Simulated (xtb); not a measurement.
C2H5O2, charge +1, singlet, at the geometry of the source list, atoms displaced at random by about 0.05 Å a coordinate. Base run: GFN1-xTB (xtb).

The xtb input:
```
$ xtb mol.xyz --gfn 1 --chrg 1 --opt --json

# file mol.xyz
9

C     -0.16951838     0.64770817    -0.02482396
O      0.04668463     1.74468630    -0.09641649
O     -1.32036830     0.06708311    -0.12425716
H     -1.95847613     0.74689549    -0.08029088
C      0.99588423    -0.45961271    -0.04056029
H      1.90856759     0.04522107    -0.02556014
H      0.88569699    -1.00908047     0.80560364
H      0.90727412    -1.14033007    -1.05112654
H     -1.46879197    -0.76861326     0.54969494
```

The base run was repeated with changes; each row names its change, and settings that it needs were set with it.

```tsv
change	ΔE vs base (kJ/mol)	optimiser steps
base	0.00	22
opt level = crude	1.52	8
alpb = cs2	-150.2	17
opt level = tight	-0.11	31
opt level = vtight	-0.12	40
engine = lbfgs	0.00	-
opt level = lax	0.03	20
opt level = extreme	-0.12	44
opt level = loose	0.31	15
alpb = dmso	-294.2	11
```
